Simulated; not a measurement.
**BSCl: ionisation energy by level of theory**

An exercise on one series of results from a longer session: the logs are not shown, and one member is left open.

Computed with an electronic-structure code, Gaussian basis. Level: unrestricted cation, the program's frozen cores in correlated methods.

The runs, in order: UKS PBE-D4/def2-TZVPP; UKS r2SCAN-D4/def2-TZVPP; UKS PBE0-D4/def2-TZVPP; UKS B3LYP-D4/def2-TZVPP; UKS wB97X-V/def2-TZVPP; UKS wB97M-V/def2-TZVPP; UKS B2PLYP/def2-TZVPP; UHF-CCSD(T)/def2-TZVPP; UHF-CCSD(T)/def2-QZVPP; extrapolation to the limit; then −ε(HOMO) from the neutral's earlier runs with LDA (SPW92), PBE-D4, revPBE-D4, BLYP-D4, r2SCAN-D4, B97M-V, PBE0-D4, B3LYP-D4, r2SCANh-D4, r2SCAN0-D4, HSE06-D4, BHLYP-D4, CAM-B3LYP-D4, LC-ωPBE, ωB97X-V, ωB97M-V.

## The geometry

An earlier PBE0-D4 in a triple-zeta def2 set relaxation fixed the geometry.

SMILES `S=BCl`, 3 atoms, charge 0, spin multiplicity 1.

Atoms are counted from 1 here; the program's logs count them from 0.

Bond lengths: S1–B2 1.606 Å, B2–Cl3 1.677 Å. Angles: S1–B2–Cl3 180.0°.

Coordinates:

```xyz
3
charge 0, multiplicity 1
S    -1.04920    1.16534   -0.44397
B    -0.01526    0.01692   -0.00646
Cl    1.06446   -1.18227    0.45043
```

Set-up of the first run:

The input, in.yaml:

```yaml
crystal:
  periodic: [false, false, false]
  atoms:
    - {symbol: S, position_ang: [-1.049205, 1.165341, -0.443974]}
    - {symbol: B, position_ang: [-0.015259, 0.016922, -0.006463]}
    - {symbol: Cl, position_ang: [1.064463, -1.182273, 0.450427]}
basis:
  gaussian: {orbitals: def2-TZVPP}
total_charge: 1
magnetization: {spin_polarized: true, initial_magnetization: 1}
hamiltonian: {xc: pbe, dispersion: d4}
```

On the command line:

```
dft run in.yaml --threads 2 --pin off --events-out ev --progress --plain --max-ram 32768MiB --backend cpu
```

Steps of the session up to this table: Cation, UKS PBE-D4/def2-TZVPP; Cation, UKS r2SCAN-D4/def2-TZVPP; Cation, UKS PBE0-D4/def2-TZVPP; Cation, UKS B3LYP-D4/def2-TZVPP; Cation, UKS wB97X-V/def2-TZVPP; Cation, UKS wB97M-V/def2-TZVPP; Cation, UKS B2PLYP (frozen core)/def2-TZVPP; Cation, UHF-CCSD(T)/def2-TZVPP; Cation, UHF-CCSD(T)/def2-QZVPP.

One table of the session follows, with a row left open; its other results are not shown here.

Orbital estimates, from the neutral's runs:

| functional | −ε(HOMO) (eV) |
| --- | --- |
| LDA (SPW92) | 7.23 |
| PBE-D4 | 7.08 |
| revPBE-D4 | 7.03 |
| BLYP-D4 | 6.88 |
| r2SCAN-D4 | 7.35 |
| B97M-V | 7.35 |
| PBE0-D4 | 8.24 |
| B3LYP-D4 | 7.97 |
| r2SCANh-D4 | ? |
| r2SCAN0-D4 | 8.42 |
| HSE06-D4 | 7.85 |
| BHLYP-D4 | 9.20 |
| CAM-B3LYP-D4 | 9.49 |
| LC-ωPBE | 10.90 |
| ωB97X-V | 10.51 |
| ωB97M-V | 10.33 |

Q: Estimate the row for r2SCANh-D4 from the others.

Worked estimate for «−ε(HOMO) (eV)». Against the share of exact exchange, r2SCAN-D4 (0, 7.35), r2SCAN0-D4 (0.25, 8.42) give a slope of 4.28 per unit share; at 0.1 the line stands at 7.78.

**Answer.** −ε(HOMO) (eV): 7.78. In «−ε(HOMO) (eV)» the line misses by 0.00.

Run times: 28 of the runs behind this (inputs of 3 atoms) took 0.76 to 81 s of wall time each (median 3.9 s), on 2 threads of AMD EPYC 7R13, plus one NVIDIA H100 GPU for 2 of the runs. Among them: revPBE-D4/def2-TZVPP single point, 1.2 s on 2 threads; BHLYP-D4/def2-TZVPP single point, 2.3 s on 2 threads; LC-wPBE/def2-TZVPP single point, 3.8 s on 2 threads; CCSD(T)/def2-TZVPP single point, 10 s on 2 threads; CCSD(T)/def2-QZVPP, 23 s on one NVIDIA H100 GPU, with 2 threads; wB97M-V/def2-TZVPP, 81 s on 2 threads. This isn't a like-for-like benchmark. The hosts and some GPUs were shared, so the times are rough. The program was a development build.
